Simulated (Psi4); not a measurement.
# C2HCl2F (SMILES FC=C(Cl)Cl) at HF/3-21G

Aim: the vertical singlet–triplet gap of C2HCl2F at HF/3-21G, from 2 runs. 

The calculation is run with Psi4 1.11.

2 further runs of the same task are left out: 2 set aside as unsound or not needed.

## 1. The system as given

C2HCl2F has 6 atoms, charge 0, and is taken as a singlet. As SMILES, `FC=C(Cl)Cl`. The shape is that of a PBE0-D4/def2-TZVP optimisation.

Bond lengths: F1–C2 1.325 Å, C2–C3 1.326 Å, C3–Cl4 1.703 Å, C3–Cl5 1.711 Å, C2–H6 1.082 Å. Angles: F1–C2–C3 121.8°, C2–C3–Cl4 122.7°, C2–C3–Cl5 120.2°, Cl4–C3–Cl5 117.2°, F1–C2–H6 114.8°, C3–C2–H6 123.4°.

## 2. Energy and forces at HF/3-21G

c2hcl2f.xyz reads:

```xyz
6
C2HCl2F
F      0.369860    -1.453540     1.016570
C      0.335170    -0.183710     0.639080
C     -0.249490     0.193990    -0.489960
Cl    -1.002700    -0.907170    -1.549080
Cl    -0.269610     1.845290    -0.936840
H      0.816790     0.505150     1.320220
```

run_ase.py reads:

```python
import numpy as np
from ase.calculators.psi4 import Psi4
from ase.io import read

atoms = read('c2hcl2f.xyz')
calc = Psi4(atoms=atoms, method='hf', basis='3-21G', memory='2200MB', num_threads=1, charge=0, multiplicity=1, label='calc', reference='rhf')
calc.psi4.set_options({'puream': True, 'e_convergence': 1e-09, 'd_convergence': 1e-08, 'scf_type': 'pk'})
atoms.calc = calc

forces = atoms.get_forces()
print(f'energy: {atoms.get_potential_energy():.6f} eV')
print('forces / eV A^-1')
print(np.round(forces, 5))
```

Launch:

```console
$ python run_ase.py
```

calc.dat (excerpt; [...] marks lines left out):

```text
[...]
  Running in c1 symmetry.
[...]
  Nuclear repulsion =  265.257491662507050
[...]
  Multiplicity = 1
[...]
  Nalpha       = 28
  Nbeta        = 28
[...]
    Number of basis functions: 55
[...]
   @RHF iter   1: -1089.26190070651319   -1.27514e-01   5.24935e-03 DIIS/ADIIS
[...]
   @RHF iter  12: -1089.31708141631225    2.27374e-13   3.61119e-09 DIIS
[...]
    Orbital Energies [Eh]
    ---------------------
    Doubly Occupied:
       1A   -104.142704     2A   -104.139035     3A    -26.215210
       4A    -11.326861     5A    -11.322540     6A    -10.539270
       7A    -10.535248     8A     -8.003225     9A     -7.999326
      10A     -7.998299    11A     -7.997956    12A     -7.994300
      13A     -7.994070    14A     -1.658220    15A     -1.251332
      16A     -1.137368    17A     -1.042210    18A     -0.829658
      19A     -0.759724    20A     -0.715615    21A     -0.709045
      22A     -0.617459    23A     -0.591056    24A     -0.583799
      25A     -0.503126    26A     -0.490585    27A     -0.470531
      28A     -0.381138
[...]
  @RHF Final Energy: -1089.31708141631225
   => Energetics <=
    Nuclear Repulsion Energy =            265.2574916625070500
    One-Electron Energy =               -2033.2513220352532244
    Two-Electron Energy =                 678.6767489564340394
    Total Energy =                      -1089.3170814163122486
[...]
 Multipole Moments:
 ------------------------------------------------------------------------------------
     Multipole            Electronic (a.u.)      Nuclear  (a.u.)        Total (a.u.)
 ------------------------------------------------------------------------------------
 L = 1.  Multiply by 2.5417464519 to convert [e a0] to [Debye]
 Dipole X            :         -0.6649458            1.0074456            0.3424998
 Dipole Y            :         -0.6935431            1.0798372            0.3862942
 Dipole Z            :         -1.0045105            1.5147033            0.5101928
 Magnitude           :                                                    0.7258278
[...]
  -Total Gradient:
     Atom            X                  Y                   Z
    ------   -----------------  -----------------  -----------------
       1       -0.000804431886     0.022838724906    -0.007115555247
       2        0.010142203426    -0.033888912311     0.026392674005
       3       -0.033949961253     0.018112621743    -0.064610243350
       4        0.017977584546     0.028305395797     0.024778585623
       5        0.000746765129    -0.041848175505     0.011739845544
       6        0.005887840052     0.006480345381     0.008814693418
[...]
```

On the terminal:

```text
energy: -29641.827605 eV
forces / eV A^-1
[[ 0.04137 -1.17441  0.3659 ]
 [-0.52153  1.74264 -1.35717]
 [ 1.74578 -0.93139  3.32239]
 [-0.92444 -1.45552 -1.27417]
 [-0.0384   2.15192 -0.60369]
 [-0.30276 -0.33323 -0.45327]]
```

It took 5.1 s on 1 thread of AMD EPYC 7R43 (Zen 3), shared host; peak memory 0.2 GiB.

## 3. The triplet: a single-point energy at UHF/3-21G

c2hcl2f.xyz is that of step 2.

run.py reads:

```python
import psi4

psi4.set_memory('2200 MB')
psi4.set_num_threads(1)
psi4.core.set_output_file('output.dat', False)

with open('c2hcl2f.xyz') as f:
    atoms = ''.join(f.readlines()[2:])
m = psi4.geometry('0 3\n' + atoms + 'symmetry c1')

psi4.set_options({
    'basis': '3-21G',
    'reference': 'uhf',
    'puream': True,
    'e_convergence': 1e-09,
    'd_convergence': 1e-08,
    'scf_type': 'pk',
    'maxiter': 100,
})

E, wfn = psi4.energy("scf", molecule=m, return_wfn=True)
psi4.oeprop(wfn, "QUADRUPOLE", "WIBERG_LOWDIN_INDICES", "MULLIKEN_CHARGES")
print('E =', round(E, 9))
```

Launch:

```console
$ python run.py
```

output.dat (excerpt; [...] marks lines left out):

```text
[...]
  Running in c1 symmetry.
[...]
  Nuclear repulsion =  265.257491662507050
[...]
  Multiplicity = 3
[...]
  Nalpha       = 29
  Nbeta        = 27
[...]
    Number of basis functions: 55
[...]
   @UHF iter   1: -1089.13027816576709    4.10899e-03   4.58946e-03 ADIIS/DIIS
[...]
   @UHF iter  15: -1089.19103907354793   -3.86535e-12   7.08596e-09 DIIS
[...]
   @S^2 Observed:                2.029226251E+00
[...]
  @UHF Final Energy: -1089.19103907354793
   => Energetics <=
    Nuclear Repulsion Energy =            265.2574916625070500
    One-Electron Energy =               -2033.1235054934245454
    Two-Electron Energy =                 678.6749747573695686
    Total Energy =                      -1089.1910390735479268
  UHF NO Occupations:
  HONO-2 :   27  A 1.9931557
  HONO-1 :   28  A 1.0000000
[...]
 Multipole Moments:
 ------------------------------------------------------------------------------------
     Multipole            Electronic (a.u.)      Nuclear  (a.u.)        Total (a.u.)
 ------------------------------------------------------------------------------------
 L = 1.  Multiply by 2.5417464519 to convert [e a0] to [Debye]
 Dipole X            :         -0.8040909            1.0074456            0.2033548
 Dipole Y            :         -0.6329276            1.0798372            0.4469097
 Dipole Z            :         -1.2659684            1.5147033            0.2487349
 Magnitude           :                                                    0.5504094
 L = 2.  Multiply by 1.3450342976 to convert [e a0^2] to [Debye ang]
 Quadrupole XX       :        -88.7169046           57.6235248          -31.0933799
 Quadrupole XY       :         -9.6891887           10.5915457            0.9023569
[...]
  Mulliken Charges: (a.u.)
   Center  Symbol    Alpha    Beta     Spin     Total
       1     F     4.69798  4.65904  0.03894 -0.35702
       2     C     3.40357  2.31655  1.08702  0.27989
       3     C     3.87626  2.80495  1.07131 -0.68121
       4    CL     8.35448  8.38821 -0.03373  0.25731
       5    CL     8.36076  8.40384 -0.04308  0.23540
       6     H     0.30695  0.42741 -0.12046  0.26563
   Total alpha = 29.00000, Total beta = 27.00000, Total charge = -0.00000
  Wiberg Bond Indices using Orthogonal Lowdin Orbitals:
[...]
```

Standard output:

```text
E = -1089.191039074
```

Run time: 4.2 s. Hardware: 1 thread of AMD EPYC 7R43 (Zen 3), shared host; peak memory 0.19 GiB.

## 4. Summary of results

Level: HF/3-21G.

| quantity | value |
| --- | --- |
| singlet: total energy | -1089.31708 Eh |
| singlet: dipole moment | 1.84 D |
| singlet: HOMO energy | -10.37 eV |
| singlet: LUMO energy | 3.72 eV |
| singlet: HOMO–LUMO gap | 14.09 eV |
| singlet: largest force on an atom | 3.867 eV/Å |
| triplet: total energy | -1089.19104 Eh |
| triplet: dipole moment | 1.40 D |
| triplet: HOMO energy (highest over α and β) | -7.51 eV |
| triplet: LUMO energy (lowest over α and β) | 0.18 eV |
| triplet: ⟨S²⟩ | 2.029 |
| vertical energy of the triplet above the singlet | 3.430 eV |

At this shape the triplet lies 3.43 eV (331 kJ/mol) above the singlet. The largest force (singlet) is 3.87 eV/Å: the shape isn't a stationary point for this species at this level.
